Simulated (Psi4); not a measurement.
# C3H3NO (isoxazole) at OMP2/def2-SVP (density fitting for correlation), part 2 of 2

Psi4 1.11. Earlier steps stand in the parts before.

## Step 3: The distorted shape

Contents of c3h3no.xyz:

```xyz
8
C3H3NO
C     -1.026220     0.209834    -0.082049
C      0.352730    -0.109846    -0.067159
N      0.742100    -0.645786    -1.188399
O     -0.375860    -0.696486    -1.982989
C     -1.411160    -0.187796    -1.315619
H     -1.624360     0.657824     0.692601
H      1.652480     0.146850     1.356160
H     -2.353330    -0.173206    -1.840599
```

Contents of calc.py:

```python
import psi4

psi4.set_memory('2200 MB')
psi4.set_num_threads(1)
psi4.set_output_file('run.log', False)

with open('c3h3no.xyz') as f:
    atoms = ''.join(f.readlines()[2:])
mol = psi4.geometry('0 1\n' + atoms + 'symmetry c1\nno_reorient\nno_com')

psi4.set_options({
    'puream': True,
    'e_convergence': 1e-09,
    'd_convergence': 1e-08,
    'scf_type': 'pk',
    'num_frozen_docc': 5,
})

energy_value = psi4.energy("omp2/def2-SVP", molecule=mol)
print('E =', round(energy_value, 9))
```

Launch:

```sh
$ python calc.py
```

run.log:

```text
h
    h
    h

    -----------------------------------------------------------------------

    Memory:     2.0 GiB
    Threads:    1
                ecpint, einsums, f̶o̶r̶t̶e̶, gauxc, gcp, g̶d̶m̶a̶, geometric, g̶p̶u̶_̶d̶f̶c̶c̶,
                i̶n̶t̶e̶g̶r̶a̶t̶o̶r̶x̶x̶, i̶p̶i̶, libefp, m̶d̶i̶, m̶p̶2̶d̶, m̶r̶c̶c̶, ooo,
                o̶p̶e̶n̶f̶e̶r̶m̶i̶o̶n̶p̶s̶i̶4̶, pcmsolver, p̶s̶i̶4̶f̶o̶c̶k̶c̶i̶, p̶s̶i̶x̶a̶s̶,
                p̶y̶e̶i̶n̶s̶u̶m̶s̶, r̶e̶s̶p̶, s̶i̶m̶i̶n̶t̶, s̶n̶s̶m̶p̶2̶,
                v̶2̶r̶d̶m̶_̶c̶a̶s̶s̶c̶f̶

   => Loading Basis Set <=

    Name: DEF2-SVP
    Role: ORBITAL
    Keyword: BASIS

         ---------------------------------------------------------
                                   SCF
                              RHF Reference
                        1 Threads,   2098 MiB Core
         ---------------------------------------------------------

  ==> Geometry <==

    Molecular point group: c1
    Full point group: C1

    Geometry (in Angstrom), charge = 0, multiplicity = 1:

       Center              X                  Y                   Z               Mass
    ------------   -----------------  -----------------  -----------------  -----------------
         C           -1.026220000000     0.209834000000    -0.082049000000    12.000000000000
         C            0.352730000000    -0.109846000000    -0.067159000000    12.000000000000
         N            0.742100000000    -0.645786000000    -1.188399000000    14.003074004430
         O           -0.375860000000    -0.696486000000    -1.982989000000    15.994914619570
         C           -1.411160000000    -0.187796000000    -1.315619000000    12.000000000000
         H           -1.624360000000     0.657824000000     0.692601000000     1.007825032230
         H            1.652480000000     0.146850000000     1.356160000000     1.007825032230
         H           -2.353330000000    -0.173206000000    -1.840599000000     1.007825032230

  Running in c1 symmetry.

  Rotational constants: A =      0.32208  B =      0.12852  C =      0.09187 [cm^-1]
  Rotational constants: A =   9655.77954  B =   3853.04148  C =   2754.06114 [MHz]
  Nuclear repulsion =  160.535845562174643

  Charge       = 0
  Multiplicity = 1
  Electrons    = 36
  Nalpha       = 18
  Nbeta        = 18

  ==> Algorithm <==

  SCF Algorithm Type is PK.
  DIIS enabled.
  MOM disabled.
  Fractional occupation disabled.
  Guess Type is SAD.
  Energy threshold   = 1.00e-09
  Density threshold  = 1.00e-08
  Integral threshold = 1.00e-12

  ==> Primary Basis <==

  Basis Set: DEF2-SVP
    Blend: DEF2-SVP
    Number of shells: 39
    Number of basis functions: 85
    Number of Cartesian functions: 90
    Spherical Harmonics?: true
    Max angular momentum: 2

  ==> Integral Setup <==

  Using in-core PK algorithm.
   Calculation information:
      Number of atoms:                   8
      Number of AO shells:              39
      Number of primitives:             75
      Number of atomic orbitals:        90
      Number of basis functions:        85

      Integral cutoff                 1.00e-12
      Number of threads:                 1

  Performing in-core PK
  Using 13362680 doubles for integral storage.
  We computed 291654 shell quartets total.
  Whereas there are 304590 unique shell quartets.

  ==> DiskJK: Disk-Based J/K Matrices <==

    J tasked:                  Yes
    K tasked:                  Yes
    wK tasked:                  No
    Memory [MiB]:             1573
    Schwarz Cutoff:          1E-12

  Minimum eigenvalue in the overlap matrix is 1.5501472250E-03.
  Reciprocal condition number of the overlap matrix is 2.7318277287E-04.
    Using symmetric orthogonalization.

  ==> Pre-Iterations <==

  SCF Guess: Superposition of Atomic Densities via on-the-fly atomic UHF (no occupation information).

   -------------------------
    Irrep   Nso     Nmo
   -------------------------
     A         85      85
   -------------------------
    Total      85      85
   -------------------------

  ==> Iterations <==

                        Total Energy        Delta E     RMS |[F,P]|

   @RHF iter SAD:  -243.68328778432812   -2.43683e+02   0.00000e+00
   @RHF iter   1:  -244.15141023867122   -4.68122e-01   3.98945e-03 DIIS/ADIIS
   @RHF iter   2:  -244.22246749741902   -7.10573e-02   1.85646e-03 DIIS/ADIIS
   @RHF iter   3:  -244.23436373961627   -1.18962e-02   6.33228e-04 DIIS/ADIIS
   @RHF iter   4:  -244.23637269421110   -2.00895e-03   2.46226e-04 DIIS/ADIIS
   @RHF iter   5:  -244.23664501532164   -2.72321e-04   6.64650e-05 DIIS
   @RHF iter   6:  -244.23668530993766   -4.02946e-05   2.85887e-05 DIIS
   @RHF iter   7:  -244.23669550834600   -1.01984e-05   1.44767e-05 DIIS
   @RHF iter   8:  -244.23669741928342   -1.91094e-06   4.35587e-06 DIIS
   @RHF iter   9:  -244.23669773638309   -3.17100e-07   2.05387e-06 DIIS
   @RHF iter  10:  -244.23669777851813   -4.21350e-08   7.98547e-07 DIIS
   @RHF iter  11:  -244.23669778669378   -8.17565e-09   2.62673e-07 DIIS
   @RHF iter  12:  -244.23669778753913   -8.45347e-10   8.76107e-08 DIIS
   @RHF iter  13:  -244.23669778760794   -6.88090e-11   3.87161e-08 DIIS
   @RHF iter  14:  -244.23669778762510   -1.71667e-11   9.58326e-09 DIIS
  Energy and wave function converged.

  ==> Post-Iterations <==

    Orbital Energies [Eh]
    ---------------------

    Doubly Occupied:

       1A    -20.657419     2A    -15.631901     3A    -11.343011
       4A    -11.332870     5A    -11.261384     6A     -1.512282
       7A     -1.166460     8A     -1.083341     9A     -0.845481
      10A     -0.794474    11A     -0.736520    12A     -0.679271
      13A     -0.630308    14A     -0.586565    15A     -0.502228
      16A     -0.443694    17A     -0.431556    18A     -0.384802

    Virtual:

      19A      0.038585    20A      0.123228    21A      0.197588
      22A      0.215770    23A      0.221351    24A      0.330310
      25A      0.355368    26A      0.402225    27A      0.447267
      28A      0.539112    29A      0.567730    30A      0.575750
      31A      0.650624    32A      0.663746    33A      0.705814
      34A      0.715036    35A      0.790434    36A      0.799613
      37A      0.839456    38A      0.862456    39A      0.893429
      40A      0.940294    41A      0.963700    42A      0.972659
      43A      1.036149    44A      1.072844    45A      1.109581
      46A      1.237962    47A      1.270191    48A      1.300519
      49A      1.327546    50A      1.422586    51A      1.553096
      52A      1.558491    53A      1.676022    54A      1.734335
      55A      1.735331    56A      1.792315    57A      1.840646
      58A      1.856417    59A      1.905649    60A      2.020419
      61A      2.041218    62A      2.077500    63A      2.156731
      64A      2.212048    65A      2.214750    66A      2.272554
      67A      2.318858    68A      2.435032    69A      2.470862
      70A      2.595524    71A      2.597043    72A      2.637901
      73A      2.764068    74A      2.794163    75A      2.989180
      76A      3.018486    77A      3.068179    78A      3.272819
      79A      3.297320    80A      3.366211    81A      3.381415
      82A      3.538186    83A      3.670100    84A      3.860946
      85A      4.065299

    Final Occupation by Irrep:
              A
    DOCC [    18 ]
    NA   [    18 ]
    NB   [    18 ]

  @RHF Final Energy:  -244.23669778762510

   => Energetics <=

    Nuclear Repulsion Energy =            160.5358455621746430
    One-Electron Energy =                -649.4979538883615078
    Two-Electron Energy =                 244.7254105385617606
    Total Energy =                       -244.2366977876251042

Computation Completed

Properties will be evaluated at   0.000000,   0.000000,   0.000000 [a0]

Properties computed using the SCF density matrix

 Multipole Moments:

 ------------------------------------------------------------------------------------
     Multipole            Electronic (a.u.)      Nuclear  (a.u.)        Total (a.u.)
 ------------------------------------------------------------------------------------

 L = 1.  Multiply by 2.5417464519 to convert [e a0] to [Debye]
 Dipole X            :         22.8523666          -23.8961349           -1.0437683
 Dipole Y            :         19.3863666          -18.8741499            0.5122167
 Dipole Z            :         62.5852441          -61.9140514            0.6711927
 Magnitude           :                                                    1.3425043

 ------------------------------------------------------------------------------------

	total time  =          2 seconds =       0.03 minutes
  Constructing Basis Sets for DFOCC...

   => Loading Basis Set <=

    Name: (DEF2-SVP AUX)
    Role: JKFIT
    Keyword: DF_BASIS_SCF

   => Loading Basis Set <=

    Name: (DEF2-SVP AUX)
    Role: RIFIT
    Keyword: DF_BASIS_CC

  Module DFOCC Options:
  ----------------------------------------------------------------------------
  ACTIVE                        => (empty)
  BASIS_RELATIVISTIC            => (empty)
  BENCH                         => (empty)
  CC_DIIS_MAX_VECS              => (empty)
  CC_DIIS_MIN_VECS              => (empty)
  CC_LAMBDA                     => (empty)
  CC_MAXITER                    => (empty)
  CC_TYPE                       => (empty)
  CHOLESKY                      => FALSE           !
  CHOLESKY_TOLERANCE            => (empty)
  CI_TYPE                       => (empty)
  COMPUT_S2                     => (empty)
  CUBEPROP_BASIS_FUNCTIONS      => (empty)
  CUBEPROP_FILEPATH             => (empty)
  CUBEPROP_ISOCONTOUR_THRESHOLD => (empty)
  CUBEPROP_ORBITALS             => (empty)
  CUBEPROP_TASKS                => (empty)
  CUBIC_BASIS_TOLERANCE         => (empty)
  CUBIC_BLOCK_MAX_POINTS        => (empty)
  CUBIC_GRID_OVERAGE            => (empty)
  CUBIC_GRID_SPACING            => (empty)
  CUTOFF                        => (empty)
  DDX                           => (empty)
  DEBUG                         => (empty)
  DERTYPE                       => (empty)
  DF_BASIS_CC                   => (empty)
  DIE_IF_NOT_CONVERGED          => (empty)
  DKH_ORDER                     => (empty)
  DOCC                          => (empty)
  DO_DIIS                       => (empty)
  DO_LEVEL_SHIFT                => (empty)
  DO_SCS                        => FALSE           !
  DO_SOS                        => FALSE           !
  E3_SCALE                      => (empty)
  EKT_IP                        => (empty)
  EXTERNAL_POTENTIAL_SYMMETRY   => (empty)
  E_CONVERGENCE                 => 1e-09           !
  FREEZE_CORE                   => (empty)
  FREEZE_CORE_POLICY            => (empty)
  FROZEN_DOCC                   => (empty)
  FROZEN_UOCC                   => (empty)
  HESS_TYPE                     => (empty)
  INTEGRAL_CUTOFF               => (empty)
  INTEGRAL_PACKAGE              => (empty)
  LEVEL_SHIFT                   => (empty)
  LINEQ_SOLVER                  => (empty)
  LITERAL_CFOUR                 => (empty)
  LS_THC_BASIS_TOLERANCE        => (empty)
  LS_THC_DF                     => (empty)
  LS_THC_PRUNING_SCHEME         => (empty)
  LS_THC_RADIAL_POINTS          => (empty)
  LS_THC_SPHERICAL_POINTS       => (empty)
  LS_THC_S_EPSILON              => (empty)
  LS_THC_WEIGHTS_TOLERANCE      => (empty)
  MAT_NUM_COLUMN_PRINT          => (empty)
  MAX_MOGRAD_CONVERGENCE        => (empty)
  MAX_RADIAL_MOMENT             => (empty)
  MBIS_D_CONVERGENCE            => (empty)
  MBIS_MAXITER                  => (empty)
  MBIS_PRUNING_SCHEME           => (empty)
  MBIS_RADIAL_POINTS            => (empty)
  MBIS_SPHERICAL_POINTS         => (empty)
  MOLDEN_WITH_VIRTUAL           => (empty)
  MOLDEN_WRITE                  => (empty)
  MO_DIIS_NUM_VECS              => (empty)
  MO_MAXITER                    => (empty)
  MO_STEP_MAX                   => (empty)
  MP2_AMP_TYPE                  => (empty)
  MP2_OS_SCALE                  => (empty)
  MP2_SOS_SCALE                 => (empty)
  MP2_SOS_SCALE2                => (empty)
  MP2_SS_SCALE                  => (empty)
  MP2_TYPE                      => (empty)
  MP_TYPE                       => (empty)
  NAT_ORBS                      => FALSE           !
  NUM_FROZEN_DOCC               => 5               !
  NUM_FROZEN_UOCC               => (empty)
  NUM_GPUS                      => (empty)
  OCC_ORBS_PRINT                => (empty)
  OEPROP                        => (empty)
  OO_SCALE                      => (empty)
  OPT_METHOD                    => (empty)
  ORBITAL_OPTIMIZER_PACKAGE     => (empty)
  ORB_OPT                       => TRUE            !
  ORB_RESP_SOLVER               => (empty)
  ORTH_TYPE                     => (empty)
  PARENT_SYMMETRY               => (empty)
  PCG_BETA_TYPE                 => (empty)
  PCG_CONVERGENCE               => (empty)
  PCG_MAXITER                   => (empty)
  PCM                           => (empty)
  PE                            => (empty)
  PPL_TYPE                      => (empty)
  PRINT                         => (empty)
  PRINT_NOONS                   => (empty)
  PROPERTIES                    => (empty)
  PROPERTIES_ORIGIN             => (empty)
  PUREAM                        => TRUE            !
  QCHF                          => (empty)
  QC_MODULE                     => (empty)
  RAS1                          => (empty)
  RAS2                          => (empty)
  RAS3                          => (empty)
  RAS4                          => (empty)
  READ_SCF_3INDEX               => (empty)
  REGULARIZATION                => (empty)
  REG_PARAM                     => (empty)
  RELATIVISTIC                  => (empty)
  REMP_A                        => (empty)
  RESTRICTED_DOCC               => (empty)
  RESTRICTED_UOCC               => (empty)
  RMS_MOGRAD_CONVERGENCE        => (empty)
  R_CONVERGENCE                 => (empty)
  SCF_TYPE                      => PK              !
  SCREENING                     => (empty)
  SCS_TYPE                      => (empty)
  SOCC                          => (empty)
  SOS_TYPE                      => (empty)
  TRIPLES_IABC_TYPE             => (empty)
  WFN                           => (empty)
  WFN_TYPE                      => DF-OMP2         !
  WRITER_FILE_LABEL             => (empty)
  ZORA_BASIS_TOLERANCE          => (empty)
  ZORA_NR_DEBUG                 => (empty)
  ZORA_PRUNING_SCHEME           => (empty)
  ZORA_RADIAL_POINTS            => (empty)
  ZORA_SPHERICAL_POINTS         => (empty)

	Warning: cc_lambda option is changed to TRUE
	For this residual convergence, default PCG convergence is:     1.00e-07
	For this energy convergence, default RMS orbital gradient is:     3.16e-07
	For this energy convergence, default MAX orbital gradient is:     2.00e-06

 ==============================================================================
 ==============================================================================
 ==============================================================================

                      DF-OMP2 (DF-OO-MP2)

 ==============================================================================
 ==============================================================================
 ==============================================================================

	MO Hessian type is changed to 'HF'
	MO spaces...

	 FC   OCC   VIR   FV
	----------------------
	  5   13    67    0
	Number of basis functions in the DF-HF basis: 433
	Number of basis functions in the DF-CC basis: 282

	Minimum required memory for amplitudes:     17.36 MB

	Computing DF-MP2 energy using SCF MOs (Canonical DF-MP2)...
	=======================================================================
	Nuclear Repulsion Energy (a.u.)    :   160.53584556217464
	DF-HF Energy (a.u.)                :  -244.23669778762510
	REF Energy (a.u.)                  :  -244.23669778762510
	DF-MP2 Correlation Energy (a.u.)   :    -0.75560960806912
	DF-MP2 Total Energy (a.u.)         :  -244.99230739569421
	=======================================================================

	Number of independent-pairs: 1271

 ==============================================================================
 ================ Performing DF-OMP2 iterations... ============================
 ==============================================================================
	            Minimizing DF-MP2-L Functional
	            ------------------------------
 Iter       E_total           DE           RMS MO Grad      MAX MO Grad      RMS T2
 ----    ---------------    ----------     -----------      -----------     ----------
	successfully fired up coupled DIIS...
   1     -245.0073469776     -1.50e-02       6.50e-04         6.24e-03        3.51e-05
   2     -245.0076768915     -3.30e-04       2.00e-04         1.64e-03        5.65e-06
   3     -245.0077180390     -4.11e-05       1.24e-04         1.29e-03        1.75e-06
   4     -245.0077337079     -1.57e-05       9.63e-05         1.06e-03        4.50e-07
   5     -245.0077504918     -1.68e-05       6.42e-05         7.36e-04        3.24e-07
   6     -245.0077629843     -1.25e-05       2.87e-05         4.59e-04        2.24e-07
   7     -245.0077645801     -1.60e-06       2.18e-05         3.86e-04        4.46e-08
   8     -245.0077655181     -9.38e-07       1.61e-05         3.03e-04        4.98e-08
   9     -245.0077663740     -8.56e-07       9.33e-06         1.65e-04        3.86e-08
  10     -245.0077665794     -2.05e-07       6.89e-06         1.07e-04        2.88e-08
  11     -245.0077667055     -1.26e-07       4.85e-06         7.87e-05        2.76e-08
  12     -245.0077667595     -5.40e-08       3.75e-06         6.56e-05        1.66e-08
  13     -245.0077667946     -3.51e-08       2.79e-06         5.22e-05        8.91e-09
  14     -245.0077668182     -2.36e-08       1.95e-06         3.78e-05        4.79e-09
  15     -245.0077668286     -1.05e-08       1.43e-06         2.81e-05        5.12e-09
  16     -245.0077668352     -6.51e-09       9.66e-07         1.90e-05        2.37e-09
  17     -245.0077668378     -2.68e-09       7.01e-07         1.30e-05        1.08e-09
  18     -245.0077668393     -1.51e-09       4.60e-07         7.96e-06        1.07e-09
  19     -245.0077668400     -6.57e-10       2.99e-07         5.38e-06        7.79e-10
  20     -245.0077668402     -2.28e-10       2.13e-07         3.58e-06        8.99e-10
  21     -245.0077668403     -1.13e-10       1.60e-07         2.49e-06        2.27e-10
  22     -245.0077668404     -8.51e-11       9.54e-08         1.69e-06        2.99e-10
  23     -245.0077668405     -2.61e-11       5.98e-08         1.18e-06        9.26e-11
  24     -245.0077668405     -8.67e-12       4.25e-08         8.56e-07        7.81e-11
  25     -245.0077668405     -4.29e-12       3.16e-08         5.79e-07        6.83e-11
  26     -245.0077668405     -3.58e-12       1.91e-08         3.33e-07        3.56e-11
  27     -245.0077668405     -1.08e-12       1.41e-08         2.59e-07        4.71e-11

 ==============================================================================
 ======================== DF-OMP2 ITERATIONS ARE CONVERGED ====================
 ==============================================================================

	Computing MP2 energy using optimized MOs...
	=======================================================================
	Nuclear Repulsion Energy (a.u.)    :   160.53584556217464
	DF-HF Energy (a.u.)                :  -244.23669778762510
	REF Energy (a.u.)                  :  -244.21965424180758
	DF-MP2 Correlation Energy (a.u.)   :    -0.77106905285646
	DF-MP2 Total Energy (a.u.)         :  -245.00776684048157
	=======================================================================

	=======================================================================
	================ DF-OMP2 FINAL RESULTS ================================
	=======================================================================
	Nuclear Repulsion Energy (a.u.)    :   160.53584556217464
	DF-HF Energy (a.u.)                :  -244.23669778762510
	REF Energy (a.u.)                  :  -244.21965424180758
	DF-OMP2 Correlation Energy (a.u.)  :    -0.77106905284327
	Edfomp2 - Eref (a.u.)              :    -0.78811259866080
	DF-OMP2 Total Energy (a.u.)        :  -245.00776684046838
	=======================================================================

	total time  =         20 seconds =       0.33 minutes
```

Standard output:

```text
E = -245.00776684
```

It took 25 s on 1 thread of Intel Xeon Platinum 8259CL at 2.50GHz (Skylake/Cascade Lake), shared host; peak memory 0.28 GiB.

## Step 4: Summary of results

What follows sums up all 2 parts.

Level: OMP2/def2-SVP (density fitting for correlation), 5 core orbitals frozen.

| quantity | value |
| --- | --- |
| first shape: total energy | -245.14620 Eh |
| first shape: HOMO energy (Hartree–Fock orbitals) | -10.25 eV |
| first shape: LUMO energy (Hartree–Fock orbitals) | 3.51 eV |
| first shape: HOMO–LUMO gap (Hartree–Fock orbitals) | 13.76 eV |
| first shape: correlation energy (5 core orbitals frozen) | -749.6 mEh |
| distorted shape: total energy | -245.00777 Eh |
| distorted shape: HOMO energy (Hartree–Fock orbitals) | -10.47 eV |
| distorted shape: LUMO energy (Hartree–Fock orbitals) | 1.05 eV |
| distorted shape: HOMO–LUMO gap (Hartree–Fock orbitals) | 11.52 eV |
| distorted shape: correlation energy (5 core orbitals frozen) | -771.1 mEh |
| energy change with the C2–H7 bond stretched from 1.080 to 1.944 Å | 3.767 eV |

In words: With the C2–H7 bond stretched from 1.080 to 1.944 Å the energy rises by 3.77 eV (363 kJ/mol). The first shape isn't relaxed at this level, so the change isn't measured from a minimum. A restricted reference can't describe the breaking bond well at this length.
